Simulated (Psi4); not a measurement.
# SiH2SF (SMILES F[SiH]S): UTPSSh/def2-TZVP

What is the energy change on altering one bond length of SiH2SF at UTPSSh/def2-TZVP? 

The results are computed with Psi4 1.11.

1 further run of the same task is left out (set aside as unsound or not needed).

## 1. The molecule

SiH2SF has 5 atoms, charge 0, and is taken as a doublet. SMILES: `F[SiH]S`. The coordinates come from a PBE0-D4/def2-TZVP relaxation. This is one conformer, not always the lowest.

Bond lengths: F1–Si2 1.603 Å, Si2–S3 2.122 Å, Si2–H4 1.489 Å, S3–H5 1.344 Å. Angles: F1–Si2–S3 112.5°, F1–Si2–H4 107.6°, S3–Si2–H4 105.3°, Si2–S3–H5 95.0°.

## 2. Energy and forces at UTPSSh/def2-TZVP

File run.py:

```python
import psi4

psi4.set_memory('1600 MB')
psi4.set_num_threads(1)
psi4.core.set_output_file('run.log', False)

m = psi4.geometry("""
0 2
F     -1.242300    -0.527200     1.134200
Si    -0.629400    -0.168000    -0.303300
S      1.400700     0.438500    -0.191800
H     -0.621800    -1.416500    -1.115500
H      1.142700     1.599500     0.435000
symmetry c1
no_reorient
no_com
""")

options = {'basis': 'def2-TZVP', 'reference': 'uks', 'puream': True, 'e_convergence': 1e-09, 'd_convergence': 1e-08, 'scf_type': 'pk', 'dft_radial_points': 99, 'dft_spherical_points': 590, 'maxiter': 200}
psi4.set_options(options)

e_tot, wfn = psi4.gradient("tpssh", return_wfn=True)
psi4.oeprop(wfn, "LOWDIN_CHARGES", "WIBERG_LOWDIN_INDICES", "QUADRUPOLE")
print('gradient / Eh bohr^-1')
print(e_tot.np.round(6))
print(f'energy = {wfn.energy():.10f} Eh')
```

Launch:

```
$ python run.py
```

run.log:

```text
[...]
  Running in c1 symmetry.
[...]
  Nuclear repulsion =  142.484404698713689
[...]
  Multiplicity = 2
[...]
  Nalpha       = 21
  Nbeta        = 20
[...]
    Number of basis functions: 117
[...]
   @UKS iter   1:  -788.76293102247212   -2.54674e-01   5.17806e-03 ADIIS/DIIS
[...]
   @UKS iter  13:  -788.86979925982951   -3.52429e-12   9.72523e-09 DIIS
[...]
   @S^2 Observed:                7.527554380E-01
[...]
    Orbital Energies [Eh]
    ---------------------
    Alpha Occupied:
       1A    -88.730009     2A    -66.042379     3A    -24.602972
       4A     -7.878226     5A     -5.827606     6A     -5.825223
       7A     -5.820503     8A     -5.267872     9A     -3.617425
      10A     -3.615472    11A     -3.613159    12A     -1.172535
      13A     -0.732367    14A     -0.535271    15A     -0.453735
      16A     -0.430910    17A     -0.425918    18A     -0.391116
      19A     -0.338778    20A     -0.281370    21A     -0.218737
    Alpha Virtual:
      22A     -0.009517    23A     -0.005058    24A      0.011316
      25A      0.048501    26A      0.141888    27A      0.151623
[...]
  @UKS Final Energy:  -788.86979925982951
   => Energetics <=
    Nuclear Repulsion Energy =            142.4844046987136892
    One-Electron Energy =               -1375.7564177480567196
    Two-Electron Energy =                 496.6932177137484814
    DFT Exchange-Correlation Energy =     -52.2910039242349285
    Empirical Dispersion Energy =           0.0000000000000000
    VV10 Nonlocal Energy =                  0.0000000000000000
    Total Energy =                       -788.8697992598295059
[...]
  -Total Gradient:
     Atom            X                  Y                   Z
    ------   -----------------  -----------------  -----------------
       1        0.001950678347     0.001319182884    -0.004430734168
       2        0.000877239284     0.000279634562     0.005273381597
       3       -0.002389217528    -0.000744102193    -0.000018877385
       4       -0.000164985690    -0.000778342920    -0.000780047819
       5       -0.000286332597    -0.000074916768    -0.000086692434
[...]
 Multipole Moments:
 ------------------------------------------------------------------------------------
     Multipole            Electronic (a.u.)      Nuclear  (a.u.)        Total (a.u.)
 ------------------------------------------------------------------------------------
 L = 1.  Multiply by 2.5417464519 to convert [e a0] to [Debye]
 Dipole X            :         -5.5514191            5.5554169            0.0039978
 Dipole Y            :          0.1262001            0.1931300            0.3193301
 Dipole Z            :         -4.3957687            4.1806411           -0.2151276
 Magnitude           :                                                    0.3850553
 L = 2.  Multiply by 1.3450342976 to convert [e a0^2] to [Debye ang]
 Quadrupole XX       :       -212.2798008          187.5507929          -24.7290079
 Quadrupole XY       :        -70.7025958           71.1022340            0.3996383
[...]
```

The script printed:

```text
gradient / Eh bohr^-1
[[ 1.951e-03  1.319e-03 -4.431e-03]
 [ 8.770e-04  2.800e-04  5.273e-03]
 [-2.389e-03 -7.440e-04 -1.900e-05]
 [-1.650e-04 -7.780e-04 -7.800e-04]
 [-2.860e-04 -7.500e-05 -8.700e-05]]
energy = -788.8697992598 Eh
```

Wall time 1.7 min (1 thread of Intel Xeon Platinum 8259CL at 2.50GHz (Skylake/Cascade Lake), shared host); peak memory 0.71 GiB.

## 3. The distorted shape: a single-point energy at UTPSSh/def2-TZVP

File job.in:

```
memory 1600 mb

molecule {
  0 2
  F
  Si 1 R2
  S 2 R3 1 A3
  H 2 R4 1 A4 3 D4
  H 3 R5 2 A5 4 D5

  R2 = 1.603458
  R3 = 2.121693
  A3 = 112.49846
  R4 = 1.489456
  A4 = 107.64003
  D4 = 115.52189
  R5 = 2.0166
  A5 = 95.03365
  D5 = 174.16716
  symmetry c1
}

set basis def2-TZVP
set reference uks
set puream true
set e_convergence 1e-09
set d_convergence 1e-08
set scf_type pk
set dft_radial_points 99
set dft_spherical_points 590
set maxiter 200

result, w = energy('tpssh', return_wfn=True)
```

Launch:

```
$ psi4 -n 1 job.in job.out
```

job.out:

```text
[...]
  Running in c1 symmetry.
[...]
  Nuclear repulsion =  139.843017521179831
[...]
  Multiplicity = 2
[...]
  Nalpha       = 21
  Nbeta        = 20
[...]
    Number of basis functions: 117
[...]
   @UKS iter   1:  -788.63136315742281   -3.13764e-01   5.48675e-03 DIIS/ADIIS
[...]
   @UKS iter  18:  -788.79181491056181   -2.61480e-12   4.64172e-09 DIIS
[...]
   @S^2 Observed:                8.055762387E-01
[...]
    Orbital Energies [Eh]
    ---------------------
    Alpha Occupied:
       1A    -88.749060     2A    -66.046791     3A    -24.604903
       4A     -7.891818     5A     -5.841786     6A     -5.838850
       7A     -5.833652     8A     -5.271942     9A     -3.621674
      10A     -3.619410    11A     -3.617232    12A     -1.174192
      13A     -0.696002    14A     -0.530141    15A     -0.445380
      16A     -0.430234    17A     -0.420670    18A     -0.352445
      19A     -0.336445    20A     -0.276737    21A     -0.221640
    Alpha Virtual:
      22A     -0.146450    23A     -0.007665    24A      0.012104
      25A      0.050256    26A      0.144733    27A      0.149354
[...]
  @UKS Final Energy:  -788.79181491056181
   => Energetics <=
    Nuclear Repulsion Energy =            139.8430175211798314
    One-Electron Energy =               -1370.3928705601301772
    Two-Electron Energy =                 493.9304125639808944
    DFT Exchange-Correlation Energy =     -52.1723744355922818
    Empirical Dispersion Energy =           0.0000000000000000
    VV10 Nonlocal Energy =                  0.0000000000000000
    Total Energy =                       -788.7918149105618113
[...]
 Multipole Moments:
 ------------------------------------------------------------------------------------
     Multipole            Electronic (a.u.)      Nuclear  (a.u.)        Total (a.u.)
 ------------------------------------------------------------------------------------
 L = 1.  Multiply by 2.5417464519 to convert [e a0] to [Debye]
 Dipole X            :          0.3364672           -0.5487869           -0.2123197
 Dipole Y            :          1.1433310           -0.9485774            0.1947536
 Dipole Z            :         -1.9504244            2.2016108            0.2511864
 Magnitude           :                                                    0.3822346
[...]
```

It took 1.9 min on 1 thread of Intel Xeon Platinum 8259CL at 2.50GHz (Skylake/Cascade Lake), shared host; peak memory 0.7 GiB.

## 4. Summary of results

At UTPSSh/def2-TZVP:

| quantity | value |
| --- | --- |
| first shape: total energy | -788.86980 Eh |
| first shape: dipole moment | 0.98 D |
| first shape: HOMO energy (highest over α and β) | -5.95 eV |
| first shape: LUMO energy (lowest over α and β) | -3.27 eV |
| first shape: ⟨S²⟩ | 0.753 |
| first shape: largest force on an atom | 0.275 eV/Å |
| distorted shape: total energy | -788.79181 Eh |
| distorted shape: dipole moment | 0.97 D |
| distorted shape: HOMO energy (highest over α and β) | -6.03 eV |
| distorted shape: LUMO energy (lowest over α and β) | -3.99 eV |
| distorted shape: ⟨S²⟩ | 0.806 |
| energy change with the S3–H5 bond stretched from 1.344 to 2.017 Å | 2.122 eV |

What this shows: With the S3–H5 bond stretched from 1.344 to 2.017 Å the energy rises by 2.12 eV (49 kcal/mol). The first shape isn't relaxed at this level, so the change isn't measured from a minimum. The largest force (first shape) is 0.28 eV/Å: the shape isn't a stationary point for this species at this level.
